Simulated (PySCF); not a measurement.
# LiAl⁻ at other levels of theory, part 3 of 4

PySCF 2.14.0; each run moves one setting of the base script, with the edits that it forces.

**4. Geometry optimisation**

Variant 2 changes step after the SCF: none → optimize.

File input.py:

```python
from pyscf import gto, scf
from pyscf.geomopt.geometric_solver import optimize

mol = gto.M(
    atom='Li 0 0 0; Al 0 0 2.58',
    basis='6-311++g**',
    charge=-1,
    spin=1,
    verbose=4,
)
mf = scf.UHF(mol)
mf = mf.density_fit(auxbasis='def2-universal-jkfit')
mf.kernel()
mol_eq = optimize(mf, maxsteps=30)
print('optimised geometry (angstrom)')
print(mol_eq.tostring('raw'))
print('orbital energies (hartree):', [e[max(0, n-3):n+3].round(4) for e, n in zip(mf.mo_energy, mol.nelec)])
```

Launch:

```sh
$ OMP_NUM_THREADS=1 python input.py
```

Standard output:

```text
PySCF version 2.14.0

[INPUT] verbose = 4
[INPUT] num. atoms = 2
[INPUT] num. electrons = 17
[INPUT] charge = -1
[INPUT] spin (= nelec alpha-beta = 2S) = 1
[INPUT] symmetry False subgroup None
[INPUT] Mole.unit = angstrom
[INPUT] Symbol           X                Y                Z      unit          X                Y                Z       unit  Magmom
[INPUT]  1 Li     0.000000000000   0.000000000000   0.000000000000 AA    0.000000000000   0.000000000000   0.000000000000 Bohr   0.0
[INPUT]  2 Al     0.000000000000   0.000000000000   2.580000000000 AA    0.000000000000   0.000000000000   4.875493401378 Bohr   0.0

nuclear repulsion = 7.99919039762791
number of shells = 24
number of NR pGTOs = 84
number of NR cGTOs = 52
basis = 6-311++g**
ecp = {}

******** <class 'pyscf.df.df_jk.DFUHF'> ********
method = DFUHF
initial guess = minao
damping factor = 0
level_shift factor = 0
DIIS = <class 'pyscf.scf.diis.CDIIS'>
diis_start_cycle = 1
diis_space = 8
diis_damp = 0
SCF conv_tol = 1e-09
SCF conv_tol_grad = None
SCF max_cycles = 50
direct_scf = False
number electrons alpha = 9  beta = 8
Set gradient conv threshold to 3.16228e-05
******** <class 'pyscf.df.df.DF'> ********
auxbasis = def2-universal-jkfit
init E= -249.227367864978

[... the frontier-level lines of each cycle are left out ...]

cycle= 1 E= -249.29475542345  delta_E= -0.0674  |g|= 0.0647  |ddm|= 0.775
cycle= 2 E= -249.304334071491  delta_E= -0.00958  |g|= 0.0285  |ddm|= 0.357
cycle= 3 E= -249.3059895172  delta_E= -0.00166  |g|= 0.0124  |ddm|= 0.156
cycle= 4 E= -249.306996924382  delta_E= -0.00101  |g|= 0.00693  |ddm|= 0.14
cycle= 5 E= -249.30752243793  delta_E= -0.000526  |g|= 0.00793  |ddm|= 0.0518
cycle= 6 E= -249.307256317027  delta_E= 0.000266  |g|= 0.00695  |ddm|= 0.0208
cycle= 7 E= -249.30677441975  delta_E= 0.000482  |g|= 0.00325  |ddm|= 0.094
cycle= 8 E= -249.3068780691  delta_E= -0.000104  |g|= 0.00197  |ddm|= 0.0571
cycle= 9 E= -249.306944934632  delta_E= -6.69e-05  |g|= 0.00113  |ddm|= 0.0484
cycle= 10 E= -249.306963311207  delta_E= -1.84e-05  |g|= 0.000498  |ddm|= 0.0213
cycle= 11 E= -249.306967117581  delta_E= -3.81e-06  |g|= 0.00017  |ddm|= 0.0135
cycle= 12 E= -249.306967388241  delta_E= -2.71e-07  |g|= 6.21e-05  |ddm|= 0.00435
cycle= 13 E= -249.306967420328  delta_E= -3.21e-08  |g|= 3.73e-05  |ddm|= 0.0014
cycle= 14 E= -249.306967437563  delta_E= -1.72e-08  |g|= 1.89e-05  |ddm|= 0.00114
cycle= 15 E= -249.306967442582  delta_E= -5.02e-09  |g|= 1.09e-05  |ddm|= 0.000518
cycle= 16 E= -249.306967444266  delta_E= -1.68e-09  |g|= 8.56e-06  |ddm|= 0.00025
cycle= 17 E= -249.306967444727  delta_E= -4.61e-10  |g|= 4.8e-06  |ddm|= 0.000228
Extra cycle  E= -249.306967444935  delta_E= -2.08e-10  |g|= 5.33e-06  |ddm|= 3.5e-05
converged SCF energy = -249.306967444935  <S^2> = 0.76537398  2S+1 = 2.0153153
Create scanner for <class 'pyscf.df.grad.uhf.Gradients'>
Create scanner for <class 'pyscf.df.df_jk.DFUHF'>
input.py

Current date and time:

#|     Arguments passed to driver run_optimizer():      |#
logIni                    <dir>
maxiter                   30
----------------------------------------------------------
Custom engine selected.
Bonds will be generated from interatomic distances less than 1.20 times sum of covalent radii
6 internal coordinates being used (instead of 6 Cartesians)
Internal coordinate system (atoms numbered from 1):
Distance 1-2
Translation-X 1-2
Translation-Y 1-2
Translation-Z 1-2
Rotation-A 1-2
Rotation-B 1-2
Rotation-C 1-2
> ===== Optimization Info: ====
> Job type: Energy minimization
> Maximum number of optimization cycles: 30
> Initial / maximum trust radius (Angstrom): 0.100 / 0.300
> Convergence Criteria:
> Will converge when all 5 criteria are reached:
>  |Delta-E| < 1.00e-06
>  RMS-Grad  < 3.00e-04
>  Max-Grad  < 4.50e-04
>  RMS-Disp  < 1.20e-03
>  Max-Disp  < 1.80e-03
> === End Optimization Info ===

Geometry optimization cycle 1
Cartesian coordinates (Angstrom)
 Atom        New coordinates             dX        dY        dZ
  Li   0.000000   0.000000   0.000000    0.000000  0.000000  0.000000
  Al   0.000000   0.000000   2.580000    0.000000  0.000000  0.000000

WARN: Mole.unit (angstrom) is changed to Bohr

New geometry
   1 Li     0.000000000000   0.000000000000   0.000000000000 AA    0.000000000000   0.000000000000   0.000000000000 Bohr
   2 Al     0.000000000000   0.000000000000   2.580000000000 AA    0.000000000000   0.000000000000   4.875493401378 Bohr

******** <class 'pyscf.scf.hf.DFUHF_Scanner'> ********
method = DFUHF_Scanner
initial guess = minao
damping factor = 0
level_shift factor = 0
DIIS = <class 'pyscf.scf.diis.CDIIS'>
diis_start_cycle = 1
diis_space = 8
diis_damp = 0
SCF conv_tol = 1e-09
SCF conv_tol_grad = None
SCF max_cycles = 50
direct_scf = False
number electrons alpha = 9  beta = 8
Set gradient conv threshold to 3.16228e-05
******** <class 'pyscf.df.df.DF'> ********
auxbasis = def2-universal-jkfit
init E= -249.306967444935
cycle= 1 E= -249.306967445239  delta_E= -3.05e-10  |g|= 6.74e-06  |ddm|= 3.11e-05
Extra cycle  E= -249.306967445777  delta_E= -5.37e-10  |g|= 9.04e-06  |ddm|= 3.81e-05
converged SCF energy = -249.306967445777  <S^2> = 0.76537058  2S+1 = 2.015312

******** <class 'pyscf.grad.rhf.Gradients_Scanner'> for <class 'pyscf.scf.hf.DFUHF_Scanner'> ********
unit = Eh/Bohr
--------------- DFUHF_Scanner gradients ---------------
         x                y                z
0 Li     0.0000000000     0.0000000000     0.0164972076
1 Al     0.0000000000    -0.0000000000    -0.0164972076
----------------------------------------------
cycle 1: E = -249.306967446  dE = -249.307  norm(grad) = 0.0233306
Step    0 : Gradient = 1.650e-02/1.650e-02 (rms/max) Energy = -249.3069674458
Hessian Eigenvalues: 4.59787e-02 5.00000e-02 5.00000e-02 ... 5.00000e-02 5.00000e-02 5.00000e-02

Geometry optimization cycle 2
Cartesian coordinates (Angstrom)
 Atom        New coordinates             dX        dY        dZ
  Li   0.000000  -0.000000  -0.094935    0.000000 -0.000000 -0.094935
  Al  -0.000000   0.000000   2.674935   -0.000000  0.000000  0.094935
New geometry
   1 Li     0.000000000000  -0.000000000000  -0.094934671255 AA    0.000000000000  -0.000000000000  -0.179400528397 Bohr
   2 Al    -0.000000000000   0.000000000000   2.674934671255 AA   -0.000000000000   0.000000000000   5.054893929776 Bohr

******** <class 'pyscf.scf.hf.DFUHF_Scanner'> ********
method = DFUHF_Scanner
initial guess = minao
damping factor = 0
level_shift factor = 0
DIIS = <class 'pyscf.scf.diis.CDIIS'>
diis_start_cycle = 1
diis_space = 8
diis_damp = 0
SCF conv_tol = 1e-09
SCF conv_tol_grad = None
SCF max_cycles = 50
direct_scf = False
number electrons alpha = 9  beta = 8
Set gradient conv threshold to 3.16228e-05
******** <class 'pyscf.df.df.DF'> ********
auxbasis = def2-universal-jkfit
init E= -249.306289632439
cycle= 1 E= -249.310974139556  delta_E= -0.00468  |g|= 0.00554  |ddm|= 0.076
cycle= 2 E= -249.311074365435  delta_E= -0.0001  |g|= 0.00269  |ddm|= 0.0314
cycle= 3 E= -249.311113161851  delta_E= -3.88e-05  |g|= 0.00165  |ddm|= 0.0191
cycle= 4 E= -249.311145795783  delta_E= -3.26e-05  |g|= 0.00114  |ddm|= 0.0199
cycle= 5 E= -249.311161372013  delta_E= -1.56e-05  |g|= 0.0012  |ddm|= 0.00981
cycle= 6 E= -249.311159663181  delta_E= 1.71e-06  |g|= 0.00116  |ddm|= 0.000923
cycle= 7 E= -249.311150441197  delta_E= 9.22e-06  |g|= 0.00059  |ddm|= 0.011
cycle= 8 E= -249.311153408301  delta_E= -2.97e-06  |g|= 0.000276  |ddm|= 0.0115
cycle= 9 E= -249.311154444425  delta_E= -1.04e-06  |g|= 0.000123  |ddm|= 0.00702
cycle= 10 E= -249.311154602504  delta_E= -1.58e-07  |g|= 6.05e-05  |ddm|= 0.0028
cycle= 11 E= -249.311154637444  delta_E= -3.49e-08  |g|= 2.96e-05  |ddm|= 0.00128
cycle= 12 E= -249.311154646912  delta_E= -9.47e-09  |g|= 1.48e-05  |ddm|= 0.000744
cycle= 13 E= -249.31115465025  delta_E= -3.34e-09  |g|= 6.49e-06  |ddm|= 0.000442
cycle= 14 E= -249.311154650993  delta_E= -7.43e-10  |g|= 3.43e-06  |ddm|= 0.000197
Extra cycle  E= -249.311154651094  delta_E= -1.02e-10  |g|= 2.87e-06  |ddm|= 4.2e-05
converged SCF energy = -249.311154651094  <S^2> = 0.7626967  2S+1 = 2.0126567

******** <class 'pyscf.grad.rhf.Gradients_Scanner'> for <class 'pyscf.scf.hf.DFUHF_Scanner'> ********
unit = Eh/Bohr
--------------- DFUHF_Scanner gradients ---------------
         x                y                z
0 Li     0.0000000000     0.0000000000     0.0076278836
1 Al     0.0000000000    -0.0000000000    -0.0076278836
----------------------------------------------
cycle 2: E = -249.311154651  dE = -0.00418721  norm(grad) = 0.0107875
Step    1 : Displace = 9.493e-02/9.493e-02 (rms/max) Trust = 1.000e-01 (=) Grad = 7.628e-03/7.628e-03 (rms/max) E (change) = -249.3111546511 (-4.187e-03) Quality = 1.415
Hessian Eigenvalues: 2.47193e-02 5.00000e-02 5.00000e-02 ... 5.00000e-02 5.00000e-02 5.00000e-02

Geometry optimization cycle 3
Cartesian coordinates (Angstrom)
 Atom        New coordinates             dX        dY        dZ
  Li  -0.000000  -0.000000  -0.176581   -0.000000 -0.000000 -0.081647
  Al  -0.000000   0.000000   2.756581    0.000000  0.000000  0.081647
New geometry
   1 Li    -0.000000000000  -0.000000000000  -0.176581325394 AA   -0.000000000000  -0.000000000001  -0.333690343707 Bohr
   2 Al    -0.000000000000   0.000000000000   2.756581325394 AA   -0.000000000000   0.000000000001   5.209183745085 Bohr

******** <class 'pyscf.scf.hf.DFUHF_Scanner'> ********
method = DFUHF_Scanner
initial guess = minao
damping factor = 0
level_shift factor = 0
DIIS = <class 'pyscf.scf.diis.CDIIS'>
diis_start_cycle = 1
diis_space = 8
diis_damp = 0
SCF conv_tol = 1e-09
SCF conv_tol_grad = None
SCF max_cycles = 50
direct_scf = False
number electrons alpha = 9  beta = 8
Set gradient conv threshold to 3.16228e-05
******** <class 'pyscf.df.df.DF'> ********
auxbasis = def2-universal-jkfit
init E= -249.308643093114
cycle= 1 E= -249.312628343452  delta_E= -0.00399  |g|= 0.00446  |ddm|= 0.0604
cycle= 2 E= -249.312696693972  delta_E= -6.84e-05  |g|= 0.00219  |ddm|= 0.0243
cycle= 3 E= -249.312723592396  delta_E= -2.69e-05  |g|= 0.00135  |ddm|= 0.0145
cycle= 4 E= -249.312746445572  delta_E= -2.29e-05  |g|= 0.000958  |ddm|= 0.0159
cycle= 5 E= -249.312757066059  delta_E= -1.06e-05  |g|= 0.00107  |ddm|= 0.0072
cycle= 6 E= -249.312751169219  delta_E= 5.9e-06  |g|= 0.000906  |ddm|= 0.00353
cycle= 7 E= -249.31274623503  delta_E= 4.93e-06  |g|= 0.000418  |ddm|= 0.009
cycle= 8 E= -249.312747701393  delta_E= -1.47e-06  |g|= 0.000174  |ddm|= 0.00891
cycle= 9 E= -249.312748061026  delta_E= -3.6e-07  |g|= 8.18e-05  |ddm|= 0.00413
cycle= 10 E= -249.312748130433  delta_E= -6.94e-08  |g|= 4.38e-05  |ddm|= 0.00163
cycle= 11 E= -249.312748151953  delta_E= -2.15e-08  |g|= 2.28e-05  |ddm|= 0.000944
cycle= 12 E= -249.312748158907  delta_E= -6.95e-09  |g|= 1.03e-05  |ddm|= 0.000611
cycle= 13 E= -249.312748160677  delta_E= -1.77e-09  |g|= 4.67e-06  |ddm|= 0.000305
cycle= 14 E= -249.312748161052  delta_E= -3.76e-10  |g|= 2.52e-06  |ddm|= 0.000138
Extra cycle  E= -249.312748161112  delta_E= -5.95e-11  |g|= 2.29e-06  |ddm|= 2.84e-05
converged SCF energy = -249.312748161112  <S^2> = 0.76185707  2S+1 = 2.0118221

******** <class 'pyscf.grad.rhf.Gradients_Scanner'> for <class 'pyscf.scf.hf.DFUHF_Scanner'> ********
unit = Eh/Bohr
--------------- DFUHF_Scanner gradients ---------------
         x                y                z
0 Li     0.0000000000     0.0000000000     0.0030702372
1 Al    -0.0000000000    -0.0000000000    -0.0030702372
----------------------------------------------
cycle 3: E = -249.312748161  dE = -0.00159351  norm(grad) = 0.00434197
Step    2 : Displace = 8.165e-02/8.165e-02 (rms/max) Trust = 1.414e-01 (+) Grad = 3.070e-03/3.070e-03 (rms/max) E (change) = -249.3127481611 (-1.594e-03) Quality = 1.354
Hessian Eigenvalues: 1.47698e-02 5.00000e-02 5.00000e-02 ... 5.00000e-02 5.00000e-02 5.00000e-02

Geometry optimization cycle 4
Cartesian coordinates (Angstrom)
 Atom        New coordinates             dX        dY        dZ
  Li  -0.000000  -0.000000  -0.231582   -0.000000 -0.000000 -0.055001
  Al   0.000000   0.000000   2.811582    0.000000  0.000000  0.055001
New geometry
   1 Li    -0.000000000000  -0.000000000002  -0.231582211845 AA   -0.000000000001  -0.000000000003  -0.437626955707 Bohr
   2 Al     0.000000000000   0.000000000002   2.811582211845 AA    0.000000000000   0.000000000003   5.313120357086 Bohr

******** <class 'pyscf.scf.hf.DFUHF_Scanner'> ********
method = DFUHF_Scanner
initial guess = minao
damping factor = 0
level_shift factor = 0
DIIS = <class 'pyscf.scf.diis.CDIIS'>
diis_start_cycle = 1
diis_space = 8
diis_damp = 0
SCF conv_tol = 1e-09
SCF conv_tol_grad = None
SCF max_cycles = 50
direct_scf = False
number electrons alpha = 9  beta = 8
Set gradient conv threshold to 3.16228e-05
******** <class 'pyscf.df.df.DF'> ********
auxbasis = def2-universal-jkfit
init E= -249.310508238113
cycle= 1 E= -249.313117909341  delta_E= -0.
[...]
/eV = 2.87001
cycle= 11 E= -249.313236782879  delta_E= -2.28e-09  |g|= 6.76e-06  |ddm|= 0.000304
cycle= 12 E= -249.313236783669  delta_E= -7.9e-10  |g|= 2.68e-06  |ddm|= 0.000215
Extra cycle  E= -249.313236783731  delta_E= -6.16e-11  |g|= 2.03e-06  |ddm|= 3.02e-05
converged SCF energy = -249.313236783731  <S^2> = 0.76169315  2S+1 = 2.0116592

******** <class 'pyscf.grad.rhf.Gradients_Scanner'> for <class 'pyscf.scf.hf.DFUHF_Scanner'> ********
unit = Eh/Bohr
--------------- DFUHF_Scanner gradients ---------------
         x                y                z
0 Li     0.0000000000     0.0000000000     0.0002541401
1 Al    -0.0000000000    -0.0000000000    -0.0002541401
----------------------------------------------
cycle 5: E = -249.313236784  dE = -7.10576e-05  norm(grad) = 0.000359408
Step    4 : Displace = 2.911e-02/2.911e-02 (rms/max) Trust = 2.828e-01 (+) Grad = 2.541e-04/2.541e-04 (rms/max) E (change) = -249.3132367837 (-7.106e-05) Quality = 1.215
Hessian Eigenvalues: 7.34805e-03 5.00000e-02 5.00000e-02 ... 5.00000e-02 5.00000e-02 5.00000e-02

Geometry optimization cycle 6
Cartesian coordinates (Angstrom)
 Atom        New coordinates             dX        dY        dZ
  Li  -0.000000  -0.000000  -0.269846   -0.000000 -0.000000 -0.009151
  Al   0.000000   0.000000   2.849846    0.000000  0.000000  0.009151
New geometry
   1 Li    -0.000000000005  -0.000000000030  -0.269845731762 AA   -0.000000000010  -0.000000000057  -0.509934528914 Bohr
   2 Al     0.000000000006   0.000000000030   2.849845731763 AA    0.000000000011   0.000000000057   5.385427930292 Bohr

******** <class 'pyscf.scf.hf.DFUHF_Scanner'> ********
method = DFUHF_Scanner
initial guess = minao
damping factor = 0
level_shift factor = 0
DIIS = <class 'pyscf.scf.diis.CDIIS'>
diis_start_cycle = 1
diis_space = 8
diis_damp = 0
SCF conv_tol = 1e-09
SCF conv_tol_grad = None
SCF max_cycles = 50
direct_scf = False
number electrons alpha = 9  beta = 8
Set gradient conv threshold to 3.16228e-05
******** <class 'pyscf.df.df.DF'> ********
auxbasis = def2-universal-jkfit
init E= -249.312815000164
cycle= 1 E= -249.313240512811  delta_E= -0.000426  |g|= 0.000443  |ddm|= 0.00607
cycle= 2 E= -249.31324119543  delta_E= -6.83e-07  |g|= 0.000214  |ddm|= 0.00237
cycle= 3 E= -249.313241468771  delta_E= -2.73e-07  |g|= 0.000131  |ddm|= 0.00141
cycle= 4 E= -249.313241688226  delta_E= -2.19e-07  |g|= 9.13e-05  |ddm|= 0.00164
cycle= 5 E= -249.313241789643  delta_E= -1.01e-07  |g|= 0.000106  |ddm|= 0.000721
cycle= 6 E= -249.313241666971  delta_E= 1.23e-07  |g|= 5.69e-05  |ddm|= 0.000862
cycle= 7 E= -249.313241662882  delta_E= 4.09e-09  |g|= 2.69e-05  |ddm|= 0.000795
cycle= 8 E= -249.313241668299  delta_E= -5.42e-09  |g|= 1.23e-05  |ddm|= 0.000564
cycle= 9 E= -249.313241669927  delta_E= -1.63e-09  |g|= 6.73e-06  |ddm|= 0.000241
cycle= 10 E= -249.313241670501  delta_E= -5.74e-10  |g|= 3.85e-06  |ddm|= 0.000133
Extra cycle  E= -249.313241670597  delta_E= -9.55e-11  |g|= 3.15e-06  |ddm|= 3.25e-05
converged SCF energy = -249.313241670597  <S^2> = 0.76170532  2S+1 = 2.0116713

******** <class 'pyscf.grad.rhf.Gradients_Scanner'> for <class 'pyscf.scf.hf.DFUHF_Scanner'> ********
unit = Eh/Bohr
--------------- DFUHF_Scanner gradients ---------------
         x                y                z
0 Li     0.0000000000     0.0000000000     0.0000304138
1 Al    -0.0000000000    -0.0000000000    -0.0000304138
----------------------------------------------
cycle 6: E = -249.313241671  dE = -4.88687e-06  norm(grad) = 4.30116e-05
Step    5 : Displace = 9.151e-03/9.151e-03 (rms/max) Trust = 3.000e-01 (+) Grad = 3.041e-05/3.041e-05 (rms/max) E (change) = -249.3132416706 (-4.887e-06) Quality = 1.112
Hessian Eigenvalues: 6.46868e-03 5.00000e-02 5.00000e-02 ... 5.00000e-02 5.00000e-02 5.00000e-02

Geometry optimization cycle 7
Cartesian coordinates (Angstrom)
 Atom        New coordinates             dX        dY        dZ
  Li  -0.000000  -0.000000  -0.271090   -0.000000 -0.000000 -0.001244
  Al   0.000000   0.000000   2.851090    0.000000  0.000000  0.001244
New geometry
   1 Li    -0.000000000015  -0.000000000085  -0.271089749305 AA   -0.000000000028  -0.000000000160  -0.512285381363 Bohr
   2 Al     0.000000000015   0.000000000085   2.851089749305 AA    0.000000000029   0.000000000160   5.387778782742 Bohr

******** <class 'pyscf.scf.hf.DFUHF_Scanner'> ********
method = DFUHF_Scanner
initial guess = minao
damping factor = 0
level_shift factor = 0
DIIS = <class 'pyscf.scf.diis.CDIIS'>
diis_start_cycle = 1
diis_space = 8
diis_damp = 0
SCF conv_tol = 1e-09
SCF conv_tol_grad = None
SCF max_cycles = 50
direct_scf = False
number electrons alpha = 9  beta = 8
Set gradient conv threshold to 3.16228e-05
******** <class 'pyscf.df.df.DF'> ********
auxbasis = def2-universal-jkfit
init E= -249.313183579483
cycle= 1 E= -249.313241723579  delta_E= -5.81e-05  |g|= 5.99e-05  |ddm|= 0.000827
cycle= 2 E= -249.313241736127  delta_E= -1.25e-08  |g|= 2.89e-05  |ddm|= 0.000324
cycle= 3 E= -249.313241741141  delta_E= -5.01e-09  |g|= 1.76e-05  |ddm|= 0.000195
cycle= 4 E= -249.313241744994  delta_E= -3.85e-09  |g|= 1.12e-05  |ddm|= 0.000229
cycle= 5 E= -249.313241746948  delta_E= -1.95e-09  |g|= 1.28e-05  |ddm|= 0.000129
cycle= 6 E= -249.313241745299  delta_E= 1.65e-09  |g|= 8.15e-06  |ddm|= 8.87e-05
cycle= 7 E= -249.313241745103  delta_E= 1.96e-10  |g|= 3.79e-06  |ddm|= 0.000111
Extra cycle  E= -249.313241745198  delta_E= -9.52e-11  |g|= 3.27e-06  |ddm|= 3.04e-05
converged SCF energy = -249.313241745198  <S^2> = 0.76170025  2S+1 = 2.0116662

******** <class 'pyscf.grad.rhf.Gradients_Scanner'> for <class 'pyscf.scf.hf.DFUHF_Scanner'> ********
unit = Eh/Bohr
--------------- DFUHF_Scanner gradients ---------------
         x                y                z
0 Li     0.0000000000     0.0000000000     0.0000008834
1 Al    -0.0000000000    -0.0000000000    -0.0000008834
----------------------------------------------
cycle 7: E = -249.313241745  dE = -7.46018e-08  norm(grad) = 1.24936e-06
Step    6 : Displace = 1.244e-03/1.244e-03 (rms/max) Trust = 3.000e-01 (=) Grad = 8.834e-07/8.834e-07 (rms/max) E (change) = -249.3132417452 (-7.460e-08) Quality = 1.043
Hessian Eigenvalues: 6.28079e-03 5.00000e-02 5.00000e-02 ... 5.00000e-02 5.00000e-02 5.00000e-02

Geometry optimization cycle 8
Cartesian coordinates (Angstrom)
 Atom        New coordinates             dX        dY        dZ
  Li  -0.000000  -0.000000  -0.271127   -0.000000 -0.000000 -0.000037
  Al   0.000000   0.000000   2.851127    0.000000  0.000000  0.000037
New geometry
   1 Li    -0.000000000031  -0.000000000177  -0.271126965280 AA   -0.000000000058  -0.000000000335  -0.512355709363 Bohr
   2 Al     0.000000000032   0.000000000177   2.851126965280 AA    0.000000000061   0.000000000334   5.387849110741 Bohr

******** <class 'pyscf.scf.hf.DFUHF_Scanner'> ********
method = DFUHF_Scanner
initial guess = minao
damping factor = 0
level_shift factor = 0
DIIS = <class 'pyscf.scf.diis.CDIIS'>
diis_start_cycle = 1
diis_space = 8
diis_damp = 0
SCF conv_tol = 1e-09
SCF conv_tol_grad = None
SCF max_cycles = 50
direct_scf = False
number electrons alpha = 9  beta = 8
Set gradient conv threshold to 3.16228e-05
******** <class 'pyscf.df.df.DF'> ********
auxbasis = def2-universal-jkfit
init E= -249.31324000388
cycle= 1 E= -249.313241745345  delta_E= -1.74e-06  |g|= 4.02e-06  |ddm|= 3.58e-05
cycle= 2 E= -249.313241745482  delta_E= -1.37e-10  |g|= 4.21e-06  |ddm|= 2.52e-05
Extra cycle  E= -249.313241745672  delta_E= -1.9e-10  |g|= 5.15e-06  |ddm|= 2.54e-05
converged SCF energy = -249.313241745672  <S^2> = 0.7616922  2S+1 = 2.0116582

******** <class 'pyscf.grad.rhf.Gradients_Scanner'> for <class 'pyscf.scf.hf.DFUHF_Scanner'> ********
unit = Eh/Bohr
--------------- DFUHF_Scanner gradients ---------------
         x                y                z
0 Li     0.0000000000     0.0000000000     0.0000000154
1 Al    -0.0000000000    -0.0000000000    -0.0000000154
----------------------------------------------
cycle 8: E = -249.313241746  dE = -4.73932e-10  norm(grad) = 2.17937e-08
Step    7 : Displace = 3.722e-05/3.722e-05 (rms/max) Trust = 3.000e-01 (=) Grad = 1.541e-08/1.541e-08 (rms/max) E (change) = -249.3132417457 (-4.739e-10) Quality = 7.628
Hessian Eigenvalues: 6.28079e-03 5.00000e-02 5.00000e-02 ... 5.00000e-02 5.00000e-02 5.00000e-02
Converged! =D

    #| If this code has benefited your research, please support us by citing: |#
    #| Wang, L.-P.; Song, C.C. (2016) "Geometry optimization made simple with |#
    #| translation and rotation coordinates", J. Chem, Phys. 144, 214108.     |#
    #|                                     |#
optimised geometry (angstrom)
Li         -0.00000000       -0.00000000       -0.27112697
Al          0.00000000        0.00000000        2.85112697
orbital energies (hartree): [array([-0.2667, -0.0454, -0.0266,  0.0836,  0.0841,  0.0875]), array([-2.2961, -0.2229, -0.016 ,  0.084 ,  0.0843,  0.086 ])]
```

It took 3.4 s on 1 thread of Arm Neoverse V1, shared host.

Result: at the starting geometry E(SCF) = -249.306967 Eh (no change), ⟨S²⟩ = 0.765, optimised bond 3.122 Å in 8 steps; the optimisation lowers the energy by 0.171 eV.

Along the way:

```
step  energy from step 1 (hartree)
   1                      0.000000
   2                     -0.004187
   3                     -0.005781
   4                     -0.006198
   5                     -0.006269
   6                     -0.006274
   7                     -0.006274
   8                     -0.006274
```

[end of part 3 of 4]
